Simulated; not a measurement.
Basis-set extrapolation for `CC(=C=O)CCl` (PBE0-D4/def2-TZVP geometry, frozen core). Multiplicity 1, RHF reference.

```
                      def2-TZVPP   def2-QZVPP
                 HF  -688.816951  -688.839798
    MP2 correlation    -1.065576    -1.144444
CCSD(T) correlation    -1.153862      not run
```

Energies in hartree. Use E(X) = E(∞) + A·exp(−7.88·√X) for Hartree–Fock and E(X) = E(∞) + B·X^(−2.97) for correlation, with X = 3 and 4, and add CCSD(T) minus MP2 of the smaller set to the MP2 limit.

Problem. What is the CCSD(T) energy at the basis-set limit?

Solution. HF limit: -688.839798 + (-0.022847) × 0.13774 = -688.84294. MP2 limit: -1.144444 + (-0.078868) × 0.74074 = -1.20286. Higher-order term: -1.153862 − (-1.065576) = -0.08829. Total: -690.13409 hartree, 102.5 kcal/mol below CCSD(T)/def2-TZVPP.

Wall times of runs on this molecule (11 atoms): PBE0-D4/def2-TZVPP single point, 3.3 s; CCSD(T)/def2-TZVPP single point, 4.4 min. They ran on 4 threads of Arm Neoverse V1. The hosts were shared, and the program was a development build.
